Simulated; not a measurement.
Consider the substitution at a C–S bond: `COCSC` + NH₃ → `COCN` + CH₃SH.

Calculated with an electronic-structure code (gas phase, PBE0-D4/def2-TZVP geometries, no zero-point term in ΔE). CBS: MP2 limit from def2 TZ/QZ plus the TZ coupled-cluster correction, frozen cores. This one scheme is used for every species. DFT in def2-TZVPP. B3LYP here is the variant with VWN-RPA as its local correlation; programs differ in this. One conformer a species, not always the lowest.

```
         level  ΔE (eV)
        r2SCAN     0.20
          PBE0     0.16
         B3LYP     0.12
CCSD/CBS(def2)     0.19
```

Q: What does CCSD(T)/CBS give? (Estimate.)

A: the program gave: +0.23 eV. The listed levels differ from it by -0.03, -0.07, -0.11, -0.04 eV.

Largest T1 diagnostic among the species: 0.011.

In def2-TZVPP, CCSD(T) changes the Hartree–Fock value by +0.16 eV (the triples alone add +0.04 eV) and MP2 changes it by +0.22 eV. The D4 term adds +0.07 eV with B3LYP and +0.04 eV with PBE0; it sums over pairs of atoms, weighted by their polarisabilities, and B3LYP, whose exchange is more repulsive, gets the larger term.

CCSD(T)/CBS has its own doubt, a few kJ/mol and more with outer-core shells, so smaller differences from it don't rank the levels.

Wall-clock times of runs on species here (4 to 13 atoms): PBE0-D4/def2-TZVPP single point (4 runs), 0.35 to 3.5 s each; PBE0-D4/def2-TZVP relaxation (4 runs), 2.4 to 35 s each. They ran on 2 to 4 threads of various AMD EPYC, Arm Neoverse and Intel Xeon processors. The hosts were shared with other jobs. The program was a development build.
